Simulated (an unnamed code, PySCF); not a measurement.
Stretching the O2–H6 bond in CH4O (SMILES CO) (multiplicity 1 held, fragments rigid). Energies count from the point at 0.962 Å.
Geometry at that point (charge 0, multiplicity 1):
```xyz
6

C     -0.62976     0.15474     0.15037
O      0.67884    -0.24766    -0.22921
H     -0.79856     0.05002     1.22796
H     -1.32461    -0.50222    -0.37089
H     -0.84623     1.18810    -0.14287
H      1.31723     0.31692     0.21730
```

Restricted levels (R-, RO-) in cc, def2 and unpolarised 6-31G sets keep to the state of the molecule at rest. Unrestricted levels (U-) break spin symmetry where that is lower. Active spaces are followed from a long bond inwards. Left out are points that failed, MP2 points that dive below the minimum, coupled-cluster points behind a jump of the amplitudes or a sharp parting from full CI or MRCI, small-basis points behind a change of solution, and semi-empirical points at long bonds. Levels need not reach the same state.

Frozen-core correlation. Rows in 6-31G* carry no dispersion term and start afresh at each structure (6-31G* with six Cartesian d functions).

Run with the unnamed code (Gaussian basis) for Hartree–Fock, density functionals and correlated methods; PySCF for 6-31G* rows.

Energies in eV.

```csv
R (Å),R-HF/6-31G*,R-PBE/cc-pVTZ,R-BP86/6-31G*,U-r2SCAN/cc-pVTZ,"FIC-MRCISD+Q on CASSCF(4,3)/cc-pVTZ"
0.770,1.44,1.60,1.72,1.52,1.50
0.866,0.23,0.33,0.38,(withheld),0.28
0.962,0.00,0.00,0.00,0.00,0.00
1.058,0.28,0.16,0.12,0.20,0.21
1.155,0.81,0.55,0.48,0.63,0.66
1.299,1.79,1.32,1.20,1.45,1.50
1.443,2.80,2.11,1.94,2.29,2.32
1.684,4.33,3.25,3.03,3.45,3.41
1.924,5.62,4.14,3.90,4.04,4.09
2.213,6.86,4.90,4.66,4.37,4.50
2.598,8.10,5.55,left out,(withheld),4.71
3.079,9.17,6.00,left out,4.60,4.77
```

**Question.** What belongs in the gaps?

**Answer.** 
- 2.598, U-r2SCAN/cc-pVTZ: 4.54
- 0.866, U-r2SCAN/cc-pVTZ: 0.29

Doubts at one or more of the structures used: a restricted determinant that unrestricted orbitals would lower (R-HF/6-31G*, R-PBE/cc-pVTZ, R-BP86/6-31G*); a spin-contaminated determinant (U-r2SCAN/cc-pVTZ); active orbitals that take no part (FIC-MRCISD+Q on CASSCF(4,3)/cc-pVTZ).

The unnamed code is a program for electronic structure.
